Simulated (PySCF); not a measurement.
**Structure from NMR data**

An unknown has the formula C₅H₆. Its calculated NMR data are:

$^{1}$H NMR (600 MHz, computed): δ 6.14 (dqd, J = 12.6, 8.4, 1.2 Hz, 1H), 5.57 (ddq, J = 12.6, 3.8, 2.6 Hz, 1H), 3.30 (d of quint, J = 3.8, 1.2 Hz, 1H), 2.05 (ddd, J = 8.4, 2.6, 1.2 Hz, 3H).

$^{13}$C{$^{1}$H} NMR (computed): δ 152.2 (CH), 116.6 (CH), 92.6 (CH), 82.3 (C), 19.0 (CH3).

- σ from GIAO-PBE0/pcSseg-1
- J couplings at B3LYP/pcJ-1 (without the spin–dipole term)
- geometry from PBE0-D3(BJ)/def2-SVP
- run in PySCF
- isolated molecule, single conformer, one averaged value for each set of equivalent atoms, non-relativistic Hamiltonian

Chemical shifts δ = σref − σ; TMS for $^{1}$H (σref 31.27) and $^{13}$C (σref 184.41), all at this level.

Which candidate is it?
A. C=CC1C=C1
B. C#CCC=C
C. C1=C[C@H]2C[C@@H]12
D. C=C=C=CC
E. C#C/C=C\C
F. C=C=CC=C

## Answers

E. 

- Rings plus π bonds: 3 (no ring in the answer).
- 5 carbon signals for 5 carbons: no two carbons are equivalent.
- Carbon types of the structure: 1 × C, 3 × CH, 1 × CH3, which accounts for all hydrogens.
- δC 152.2, 116.6: alkene CH; as expected for a trigonal carbon in a double bond.
- δC 92.6: terminal alkyne carbon; sp carbons lie upfield of alkene carbons because the cylindrical π system leaves one tensor component strongly shielded.
- δC 82.3: alkyne carbon; the triple bond shields along its axis, which puts it between sp3 and sp2 carbons.
- δH 6.14, 5.57: hydrogen on an alkene CH; a vinylic proton, deshielded by the sp2 carbon and the C=C anisotropy.
- δH 3.30: hydrogen on a terminal alkyne carbon; it lies on the axis of the triple bond, in its shielding cone.
- The protons at 5.57 and 6.14 share a coupling of 12.6 Hz (vicinal, cis across C=C).
- The protons at 6.14 and 2.05 share a coupling of 8.4 Hz (vicinal).

The others: C=CC1C=C1 would give 4 carbon signals, not 5; C1=C[C@H]2C[C@@H]12 would give 3 carbon signals, not 5; C=C=C=CC would give 3 signals for carbon-bound and other non-exchanging H, not 4; C#CCC=C would give 5 signals for carbon-bound and other non-exchanging H, not 4; C=C=CC=C would give 5 signals for carbon-bound and other non-exchanging H, not 4.

Multiplet labels drop couplings under 1 Hz and merge nearly equal ones. Unscaled 3J(H,H) at this level run about 10 % above measured values. Shifts are as computed. Against solution values, carbons near 30 ppm lie about +2 ppm off and those near 130 ppm about +5 ppm. Of 1211 compounds with measured shifts, 218 miss one by over three times the rms of a fit or turn the order of signals round; such compounds aren't used in these exercises.

Wall-clock times with 11 atoms in the input: PBE0/pcSseg-1 NMR shielding (6 runs), 6.3 to 12 s each; B3LYP/pcJ-1 indirect spin-spin coupling, 23 s. They ran on one thread of Arm Neoverse V2 (where recorded). This isn't a like-for-like benchmark. Some hosts were shared with other jobs.
